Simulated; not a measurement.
The gradient vanishes at this geometry of O(CH3)2 (point group Cs).

```xyz
9

O     -0.0069     0.0000    -0.8225
C      1.1897     0.0000    -0.0516
H      0.9838     0.0000     1.0318
H      1.7871    -0.8957    -0.2906
H      1.7871     0.8957    -0.2906
C     -1.1874     0.0000    -0.0412
H     -2.0347     0.0000    -0.7400
H     -1.2595    -0.8982     0.6023
H     -1.2595     0.8982     0.6023
```
Charge 0, spin multiplicity 1.

**Question.** A frequency calculation with PBE/def2-TZVP, restricted follows. What does it show?

**Answer.** First-order saddle, 233i cm⁻¹. Harmonic wavenumbers (cm⁻¹): 233i, 209, 418, 906, 1075, 1123 (the lowest ones). The lowest imaginary mode moves mainly H4, H5, H3. Stepping along it and relaxing lowers the energy by 2.57 kcal/mol: the bonds are kept, in a shape that is bent, 112° (that point against this one: another conformation, C–O–C–H torsions 61/180° against 0/61/120/180°), and the point group is then C2v (minimum).
